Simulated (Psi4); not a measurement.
**S2F2 (SMILES FS(F)=S): MP2/cc-pVTZ (density fitting with cc-pvdz-jkfit, density fitting for correlation, sweep point 2)**

What is the vertical electron affinity of S2F2 at MP2/cc-pVTZ (density fitting with cc-pvdz-jkfit, density fitting for correlation, sweep point 2)? 

Program for the calculation: Psi4 1.11.

4 further runs of the same task are left out: 2 that didn't finish, 2 set aside as unsound or not needed.

### 1 Starting point

S2F2 has 4 atoms, charge 0, and is taken as a singlet. As SMILES, `FS(F)=S`. The coordinates come from a PBE0-D4/def2-TZVP relaxation.

Bond lengths: F1–S2 1.606 Å, S2–F3 1.606 Å, S2–S4 1.859 Å. Angles: F1–S2–F3 92.0°, F1–S2–S4 107.9°, F3–S2–S4 107.9°.

### 2 The energy at MP2/cc-pVTZ (density fitting with cc-pvdz-jkfit, density fitting for correlation, sweep point 2)

calc.in reads:

```
memory 1600 MB

molecule geom {
  0 1
  F      1.38881642     0.63644086     2.26587611
  S     -0.90875040    -0.17020763     0.45491377
  F      0.59235355    -2.61243298    -0.54082072
  S     -1.07243847     2.14618086    -2.17996916
  units bohr
  symmetry c1
}

set {
  puream          true
  scf_type        df
  num_frozen_docc 12
  df_basis_scf    cc-pvdz-jkfit
}

e_tot = energy('mp2/cc-pVTZ')
```

On the command line:

```bash
$ psi4 -n 1 calc.in calc.out
```

calc.out:

```text
[...]
  Running in c1 symmetry.
[...]
  Nuclear repulsion =  240.671041810069113
[...]
  Multiplicity = 1
[...]
  Nalpha       = 25
  Nbeta        = 25
[...]
    Number of basis functions: 128
[...]
   @DF-RHF iter   1:  -993.87554951886875   -9.46303e-02   3.95651e-03 DIIS/ADIIS
[...]
   @DF-RHF iter  13:  -993.98584248732323   -4.43379e-12   3.49349e-09 DIIS
[...]
    Orbital Energies [Eh]
    ---------------------
    Doubly Occupied:
       1A    -92.220470     2A    -91.974162     3A    -26.357757
       4A    -26.357740     5A     -9.196381     6A     -8.978665
       7A     -6.877098     8A     -6.876590     9A     -6.873974
      10A     -6.659841    11A     -6.657314    12A     -6.656839
      13A     -1.692373    14A     -1.640414    15A     -1.136847
      16A     -0.911793    17A     -0.794081    18A     -0.773714
      19A     -0.745978    20A     -0.710634    21A     -0.675344
      22A     -0.648838    23A     -0.517751    24A     -0.420352
      25A     -0.396761
[...]
  @DF-RHF Final Energy:  -993.98584248732323
   => Energetics <=
    Nuclear Repulsion Energy =            240.6710418100691129
    One-Electron Energy =               -1855.8103442187764358
    Two-Electron Energy =                 621.1534599213841830
    Total Energy =                       -993.9858424873232252
[...]
 Multipole Moments:
 ------------------------------------------------------------------------------------
     Multipole            Electronic (a.u.)      Nuclear  (a.u.)        Total (a.u.)
 ------------------------------------------------------------------------------------
 L = 1.  Multiply by 2.5417464519 to convert [e a0] to [Debye]
 Dipole X            :          0.8037538           -1.2613671           -0.4576133
 Dipole Y            :         -1.3656863            1.2580585           -0.1076278
 Dipole Z            :          1.3527925           -1.0982994            0.2544931
 Magnitude           :                                                    0.5345656
[...]
```

Wall time 5.4 s (1 thread of Intel Xeon at 2.70GHz, shared host); peak memory 0.33 GiB.

### 3 The doublet anion at the same level

f2s2.dat reads:

```
memory 1600 MB

molecule geom {
  -1 2
  F      1.38881642     0.63644086     2.26587611
  S     -0.90875040    -0.17020763     0.45491377
  F      0.59235355    -2.61243298    -0.54082072
  S     -1.07243847     2.14618086    -2.17996916
  units bohr
  symmetry c1
}

set basis cc-pVTZ
set reference uhf
set puream true
set scf_type df
set num_frozen_docc 12
set df_basis_scf cc-pvdz-jkfit
set maxiter 100

e = energy("mp2")
print_variables()
```

On the command line:

```bash
$ psi4 -n 1 f2s2.dat f2s2.out
```

f2s2.out:

```text
[...]
  Running in c1 symmetry.
[...]
  Nuclear repulsion =  240.671041810069113
[...]
  Multiplicity = 2
[...]
  Nalpha       = 26
  Nbeta        = 25
[...]
    Number of basis functions: 128
[...]
   @DF-UHF iter   1:  -993.87205473035215   -9.11355e-02   3.63368e-03 ADIIS/DIIS
[...]
   @DF-UHF iter  16:  -993.96508414923596   -1.33014e-11   8.99520e-09 DIIS
[...]
   @S^2 Observed:                7.701567832E-01
[...]
    Orbital Energies [Eh]
    ---------------------
    Alpha Occupied:
       1A    -91.894753     2A    -91.706764     3A    -26.094076
       4A    -26.094054     5A     -8.878768     6A     -8.713119
       7A     -6.570141     8A     -6.557876     9A     -6.554939
      10A     -6.394397    11A     -6.394063    12A     -6.392023
      13A     -1.447244    14A     -1.398669    15A     -0.883452
      16A     -0.662661    17A     -0.578414    18A     -0.527041
      19A     -0.499561    20A     -0.462716    21A     -0.427407
      22A     -0.424473    23A     -0.259307    24A     -0.213920
      25A     -0.151820    26A     -0.018697
    Alpha Virtual:
[...]
  @DF-UHF Final Energy:  -993.96508414923596
   => Energetics <=
    Nuclear Repulsion Energy =            240.6710418100691129
    One-Electron Energy =               -1869.2780720869559445
    Two-Electron Energy =                 634.6419461276509537
    Total Energy =                       -993.9650841492359632
  UHF NO Occupations:
  HONO-2 :   24  A 1.9973959
  HONO-1 :   25  A 1.9942977
[...]
 Multipole Moments:
 ------------------------------------------------------------------------------------
     Multipole            Electronic (a.u.)      Nuclear  (a.u.)        Total (a.u.)
 ------------------------------------------------------------------------------------
 L = 1.  Multiply by 2.5417464519 to convert [e a0] to [Debye]
 Dipole X            :          1.3672317           -1.2613671            0.1058646
 Dipole Y            :         -1.7758471            1.2580585           -0.5177886
 Dipole Z            :          1.6676809           -1.0982994            0.5693815
 Magnitude           :                                                    0.7768575
[...]
```

Run time: 6.6 s. Hardware: 1 thread of Intel Xeon at 2.70GHz, shared host; peak memory 0.33 GiB.

### 4 Outcome

At MP2/cc-pVTZ (density fitting with cc-pvdz-jkfit, density fitting for correlation, sweep point 2), 12 core orbitals frozen:

| quantity | value |
| --- | --- |
| singlet S2F2: total energy | -994.85072 Eh |
| singlet S2F2: HOMO energy (Hartree–Fock orbitals) | -10.80 eV |
| singlet S2F2: LUMO energy (Hartree–Fock orbitals) | 1.68 eV |
| singlet S2F2: HOMO–LUMO gap (Hartree–Fock orbitals) | 12.48 eV |
| singlet S2F2: correlation energy (12 core orbitals frozen) | -864.9 mEh |
| doublet anion: total energy | -994.83055 Eh |
| doublet anion: HOMO energy (Hartree–Fock orbitals) (highest over α and β) | -0.51 eV |
| doublet anion: LUMO energy (Hartree–Fock orbitals) (lowest over α and β) | 9.89 eV |
| doublet anion: correlation energy (12 core orbitals frozen) | -865.5 mEh |
| doublet anion: ⟨S²⟩ of the reference determinant | 0.770 |
| vertical electron affinity (to the doublet anion) | -0.549 eV |

In words: The anion lies 0.55 eV (52.9 kJ/mol) above the neutral: the electron isn't bound at this level, and such a value depends on the basis. Without diffuse functions anions come out too high.
